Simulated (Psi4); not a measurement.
# One shape, several levels: C3H4F2 (SMILES C/C(F)=C\F)

We compute a comparison of 6 runs (HF/STO-3G, BHLYP/6-31G*, HSE06/6-31G*, TPSS/6-31G*, r2SCAN/6-31G*, wB97X-V/6-31G*) of C3H4F2. 

The calculation is run with Psi4 1.11.

1 further run of the same task is left out (set aside as unsound or not needed).

## 1. Starting point

The species is C3H4F2 (9 atoms), meant as a singlet with charge 0. SMILES: `C/C(F)=C\F`. One bond was lengthened or shortened from a relaxed shape.

Bond lengths: C1–C2 1.476 Å, C2–F3 1.346 Å, C2–C4 1.521 Å, C4–F5 1.339 Å, C1–H6 1.089 Å, C1–H7 1.093 Å, C1–H8 1.093 Å, C4–H9 1.082 Å. Some angles: C1–C2–F3 114.4°, C1–C2–C4 128.4°, F3–C2–C4 117.1°, C2–C4–F5 120.9°, C2–C1–H6 110.3°, C2–C1–H7 110.4°, C2–C1–H8 110.3°, C2–C4–H9 124.5°, F5–C4–H9 114.6°, H6–C1–H7 109.0°.

## 2. Energy and gradient at HF/STO-3G (run 1)

Contents of calc.py:

```python
import psi4

psi4.set_memory('2200 MB')
psi4.set_num_threads(1)
psi4.set_output_file('run.log', False)

geom = psi4.geometry("""
C      0.014583    -1.035830    -0.820196
C      0.561783     0.063570    -0.002196
F      1.902083     0.176370    -0.045896
C     -0.190800     1.061800     0.864700
F     -1.525900     1.018200     0.962800
H     -1.070717    -1.064330    -0.736396
H      0.422483    -1.994930    -0.489896
H      0.287183    -0.900330    -1.870396
H      0.276900     1.847900     1.441900
symmetry c1
no_reorient
no_com
""")

psi4.set_options({
    'basis': 'STO-3G',
    'puream': True,
    'e_convergence': 1e-09,
    'd_convergence': 1e-08,
    'scf_type': 'pk',
})

e_tot = psi4.gradient("scf")
print('gradient / Eh bohr^-1')
print(e_tot.np.round(6))
for k, v in sorted(psi4.core.scalar_variables().items()):
    print(f'{k:45s} {v:18.10f}')
```

Run with:

```bash
$ python calc.py
```

run.log:

```text
[...]
  Running in c1 symmetry.
[...]
  Nuclear repulsion =  167.020993078439261
[...]
  Multiplicity = 1
[...]
  Nalpha       = 20
  Nbeta        = 20
[...]
    Number of basis functions: 29
[...]
   @RHF iter   1:  -310.44822352331630   -3.08684e+00   1.09682e-02 ADIIS/DIIS
[...]
   @RHF iter  12:  -310.52934363318974    0.00000e+00   3.57209e-09 DIIS
[...]
    Orbital Energies [Eh]
    ---------------------
    Doubly Occupied:
       1A    -25.964239     2A    -25.961201     3A    -11.099085
       4A    -11.079320     5A    -11.065992     6A     -1.517474
       7A     -1.513211     8A     -0.992735     9A     -0.870197
      10A     -0.715749    11A     -0.630854    12A     -0.594429
      13A     -0.582853    14A     -0.545627    15A     -0.532341
      16A     -0.509958    17A     -0.507073    18A     -0.474586
      19A     -0.406886    20A     -0.224104
[...]
  @RHF Final Energy:  -310.52934363318974
   => Energetics <=
    Nuclear Repulsion Energy =            167.0209930784392611
    One-Electron Energy =                -763.5248464582223278
    Two-Electron Energy =                 285.9745097465933554
    Total Energy =                       -310.5293436331897396
[...]
 Multipole Moments:
 ------------------------------------------------------------------------------------
     Multipole            Electronic (a.u.)      Nuclear  (a.u.)        Total (a.u.)
 ------------------------------------------------------------------------------------
 L = 1.  Multiply by 2.5417464519 to convert [e a0] to [Debye]
 Dipole X            :        -10.6178338           10.6106081           -0.0072257
 Dipole Y            :        -17.5020279           17.3414119           -0.1606160
 Dipole Z            :        -13.0736536           12.9468841           -0.1267695
 Magnitude           :                                                    0.2047443
[...]
  -Total Gradient:
     Atom            X                  Y                   Z
    ------   -----------------  -----------------  -----------------
       1        0.021735147182     0.025094704107     0.017855314867
       2        0.075998751356    -0.153054871424    -0.128998120576
       3       -0.010910916341    -0.004125937235    -0.002191922145
       4       -0.091159552507     0.129631066330     0.111925271035
       5        0.014743792127     0.003992561478     0.001703954335
       6       -0.003034477533     0.001535067268     0.001510379892
       7        0.002530295121    -0.002543660555     0.001963472520
       8        0.002050071208     0.001559879474    -0.003295976064
       9       -0.011953110610    -0.002088809443    -0.000472373863
[...]
```

Standard output:

```text
gradient / Eh bohr^-1
[[ 0.021735  0.025095  0.017855]
 [ 0.075999 -0.153055 -0.128998]
 [-0.010911 -0.004126 -0.002192]
 [-0.09116   0.129631  0.111925]
 [ 0.014744  0.003993  0.001704]
 [-0.003034  0.001535  0.00151 ]
 [ 0.00253  -0.002544  0.001963]
 [ 0.00205   0.00156  -0.003296]
 [-0.011953 -0.002089 -0.000472]]
CURRENT ENERGY                                   -310.5293436332
CURRENT REFERENCE ENERGY                         -310.5293436332
DD SOLVATION ENERGY                                 0.0000000000
HF KINETIC ENERGY                                 307.1003507504
HF POTENTIAL ENERGY                              -617.6296943836
HF TOTAL ENERGY                                  -310.5293436332
HF VIRIAL RATIO                                     2.0111657081
NUCLEAR REPULSION ENERGY                          167.0209930784
ONE-ELECTRON ENERGY                              -763.5248464582
PCM POLARIZATION ENERGY                             0.0000000000
PE ENERGY                                           0.0000000000
SCF ITERATION ENERGY                             -310.5293436332
SCF ITERATIONS                                     12.0000000000
SCF TOTAL ENERGY                                 -310.5293436332
TWO-ELECTRON ENERGY                               285.9745097466
```

Run time: 1.2 s. Hardware: 1 thread of Intel Xeon 6975P-C (Granite Rapids), shared host; peak memory 0.18 GiB.

## 3. Energy and gradient at BHLYP/6-31G(d) (spherical functions) (run 2)

Contents of calc.dat:

```
memory 2200 MB

molecule {
  C      0.014583    -1.035830    -0.820196
  C      0.561783     0.063570    -0.002196
  F      1.902083     0.176370    -0.045896
  C     -0.190800     1.061800     0.864700
  F     -1.525900     1.018200     0.962800
  H     -1.070717    -1.064330    -0.736396
  H      0.422483    -1.994930    -0.489896
  H      0.287183    -0.900330    -1.870396
  H      0.276900     1.847900     1.441900
  symmetry c1
}

set basis 6-31G*
set puream true
set e_convergence 1e-09
set d_convergence 1e-08
set scf_type pk
set dft_radial_points 99
set dft_spherical_points 590

E, wfn = gradient('bhhlyp', return_wfn=True)
oeprop(wfn, 'LOWDIN_CHARGES', 'WIBERG_LOWDIN_INDICES', 'DIPOLE')
```

Run with:

```bash
$ psi4 -n 1 calc.dat calc.out
```

calc.out:

```text
[...]
  Running in c1 symmetry.
[...]
  Nuclear repulsion =  167.020993078439261
[...]
  Multiplicity = 1
[...]
  Nalpha       = 20
  Nbeta        = 20
[...]
    Number of basis functions: 78
[...]
   @RKS iter   1:  -316.08783531776919   -7.23093e-01   5.64934e-03 DIIS/ADIIS
[...]
   @RKS iter  12:  -316.17969992778035   -3.29692e-12   9.22946e-09 DIIS
[...]
  @RKS Final Energy:  -316.17969992778035
   => Energetics <=
    Nuclear Repulsion Energy =            167.0209930784392611
    One-Electron Energy =                -766.3700536146047853
    Two-Electron Energy =                 303.1477979294763827
    DFT Exchange-Correlation Energy =     -19.9784373210911887
    Empirical Dispersion Energy =           0.0000000000000000
    VV10 Nonlocal Energy =                  0.0000000000000000
    Total Energy =                       -316.1796999277803479
[...]
  -Total Gradient:
     Atom            X                  Y                   Z
    ------   -----------------  -----------------  -----------------
       1        0.004386511987    -0.000210834781    -0.000528248473
       2        0.064215850353    -0.099236105826    -0.085117401137
       3        0.013443735271    -0.002236865100    -0.003117160257
       4       -0.069229992043     0.094297673878     0.081710880468
       5       -0.011152998769     0.003725490073     0.004066065652
       6       -0.003234129996    -0.000244666043     0.000117261526
       7        0.001084382502    -0.002591882187     0.001199318380
       8        0.000703952178     0.000665370575    -0.002976280382
       9       -0.000234207612     0.005822308772     0.004639692162
[...]
 Multipole Moments:
 ------------------------------------------------------------------------------------
     Multipole            Electronic (a.u.)      Nuclear  (a.u.)        Total (a.u.)
 ------------------------------------------------------------------------------------
 L = 1.  Multiply by 2.5417464519 to convert [e a0] to [Debye]
 Dipole X            :          0.7000068           -0.7128715           -0.0128648
 Dipole Y            :          3.4008050           -3.6232999           -0.2224949
 Dipole Z            :          2.6292502           -2.8045299           -0.1752797
 Magnitude           :                                                    0.2835357
[...]
```

Run time: 12 s. Hardware: 1 thread of Intel Xeon 6975P-C (Granite Rapids), shared host; peak memory 1.2 GiB.

Runs 3 to 5 aren't shown in full; the table further down has their settings and results.

## 4. A single-point energy at wB97X-V/6-31G(d) (spherical functions) (run 6)

Contents of input.inp:

```
memory 2200 MB

molecule mol {
  0 1
  C      0.014583    -1.035830    -0.820196
  C      0.561783     0.063570    -0.002196
  F      1.902083     0.176370    -0.045896
  C     -0.190800     1.061800     0.864700
  F     -1.525900     1.018200     0.962800
  H     -1.070717    -1.064330    -0.736396
  H      0.422483    -1.994930    -0.489896
  H      0.287183    -0.900330    -1.870396
  H      0.276900     1.847900     1.441900
  symmetry c1
}

set {
  basis 6-31G*
  puream true
  e_convergence 1e-09
  d_convergence 1e-08
  scf_type pk
  dft_radial_points 99
  dft_spherical_points 590
}

e_tot, wfn = energy("wb97x-v", return_wfn=True)
```

Run with:

```bash
$ psi4 input.inp input.out -n 1
```

input.out:

```text
[...]
  Running in c1 symmetry.
[...]
  Nuclear repulsion =  167.020993078439261
[...]
  Multiplicity = 1
[...]
  Nalpha       = 20
  Nbeta        = 20
[...]
    Number of basis functions: 78
[...]
   @RKS iter   1:  -316.15332338503049   -8.25135e-01   5.14138e-03 ADIIS/DIIS
[...]
   @RKS iter  13:  -316.22926180228166   -7.38964e-13   2.07677e-09 DIIS
[...]
    Orbital Energies [Eh]
    ---------------------
    Doubly Occupied:
       1A    -24.782038     2A    -24.781874     3A    -10.388229
       4A    -10.373784     5A    -10.288331     6A     -1.350088
       7A     -1.346620     8A     -0.910589     9A     -0.819092
      10A     -0.713717    11A     -0.641038    12A     -0.625935
      13A     -0.588530    14A     -0.576254    15A     -0.558917
      16A     -0.526174    17A     -0.518705    18A     -0.504504
      19A     -0.451004    20A     -0.306692
[...]
  @RKS Final Energy:  -316.22926180228166
   => Energetics <=
    Nuclear Repulsion Energy =            167.0209930784392611
    One-Electron Energy =                -766.2070104963244148
    Two-Electron Energy =                 309.9959622947706066
    DFT Exchange-Correlation Energy =     -27.2007909964358632
    Empirical Dispersion Energy =           0.0000000000000000
    VV10 Nonlocal Energy =                  0.1615843172687566
    Total Energy =                       -316.2292618022816555
[...]
 Multipole Moments:
 ------------------------------------------------------------------------------------
     Multipole            Electronic (a.u.)      Nuclear  (a.u.)        Total (a.u.)
 ------------------------------------------------------------------------------------
 L = 1.  Multiply by 2.5417464519 to convert [e a0] to [Debye]
 Dipole X            :          0.6983785           -0.7128715           -0.0144930
 Dipole Y            :          3.4078331           -3.6232999           -0.2154668
 Dipole Z            :          2.6349890           -2.8045299           -0.1695410
 Magnitude           :                                                    0.2745544
[...]
```

Wall time 1.8 min (1 thread of Intel Xeon 6975P-C (Granite Rapids), shared host); peak memory 1.3 GiB.

## 5. Overview of the runs

| run | level | integration grid | task | energy (Eh) | dipole moment (D) | HOMO energy (eV) | LUMO energy (eV) | wall time |
| --- | --- | --- | --- | --- | --- | --- | --- | --- |
| 1 | HF/STO-3G | – | gradient | -310.529344 | 0.52 | -6.10 | 7.02 | 1.2 s |
| 2 | BHLYP/6-31G* (spherical functions) | 99 radial × 590 angular | gradient | -316.179700 | 0.72 | -7.19 | 1.12 | 12 s |
| 3 | HSE06/6-31G* (spherical functions) | 99 radial × 590 angular | gradient | -316.030778 | 0.71 | -5.68 | -0.33 | 30 s |
| 4 | TPSS/6-31G* (spherical functions) | 99 radial × 590 angular | gradient | -316.372685 | 0.65 | -4.86 | -0.72 | 30 s |
| 5 | r2SCAN/6-31G* (spherical functions) | 99 radial × 590 angular | gradient | -316.177354 | 0.72 | -5.08 | -0.74 | 26 s |
| 6 | wB97X-V/6-31G* (spherical functions) | 99 radial × 590 angular | energy | -316.229262 | 0.70 | -8.35 | 2.36 | 1.8 min |

## 6. Summary of results

```
            quantity          value
 run 6: total energy  -316.22926 Eh
run 6: dipole moment         0.70 D
  run 6: HOMO energy       -8.35 eV
  run 6: LUMO energy        2.36 eV
run 6: HOMO–LUMO gap       10.71 eV
```

The dipole moment (its size) runs from 0.52 D (HF/STO-3G) to 0.72 D (BHLYP/6-31G*). The two ends differ in method and basis. The HOMO–LUMO gap runs from 4.14 eV (TPSS/6-31G*) to 13.12 eV (HF/STO-3G). Totals of different functionals can't be ranked against each other. In run 1 the basis is minimal, so the values are rough. All runs together took 3.4 min, the longest 1.8 min.
